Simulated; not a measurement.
Input (B3LYP/def2-TZVPD):

Input:
```yaml
crystal:
  periodic: [false, false, false]
  atoms:
    - {symbol: C, position_ang: [-0.00000000, -0.00000000, -0.52559507]}
    - {symbol: N, position_ang: [0.00000000, 0.00000000, 0.68179640]}
    - {symbol: H, position_ang: [-0.00000000, -0.00000000, -1.61900441]}
basis:
  gaussian:
    orbitals: def2-TZVPD
hamiltonian:
  xc: {name: B3LYP}
total_charge: 1
magnetization: {spin_polarized: true, initial_magnetization: 1}
output: {forces: true}
```

Output:

```
Functional definition: B3LYP
integrals: 0.01 GiB planned
404 factors; their error is unknown
mean field: 0.19 GiB planned
mean field evaluation 1: about -2524.8767 eV, gradient 3.5e1 eV
mean field evaluation 2: about -2501.4109 eV, gradient 7.3e1 eV
mean field evaluation 4: about -2529.7349 eV, gradient 2.7e0 eV
mean field evaluation 8: about -2529.7744 eV, gradient 3.0e-1 eV
mean field evaluation 16: about -2529.7747 eV, gradient 4.1e-5 eV
mean field -2529.77473027 eV, -92.9675065944 hartree, gradient 4.5e-6 eV, S^2 0.751883; 1 other end points of the search recorded, 0 dependent functions left out
the calculation of the forces begins
reference -2529.77487643 eV, -92.9675119658 hartree; 7, 6 occupied and 76, 77 virtual orbitals, 404 factors
Total energy: -2529.77487643 eV, -92.9675119658 hartree
Atom 0 at    -0.000000    -0.000000    -0.525595 Å, force    -0.000000     0.000000    -0.003443 eV/Å
Atom 1 at     0.000000     0.000000     0.681796 Å, force     0.000000    -0.000000     0.007247 eV/Å
Atom 2 at    -0.000000    -0.000000    -1.619004 Å, force     0.000000    -0.000000    -0.003803 eV/Å
Dipole moment:    -0.000000    -0.000000    -0.683792 e Å
```
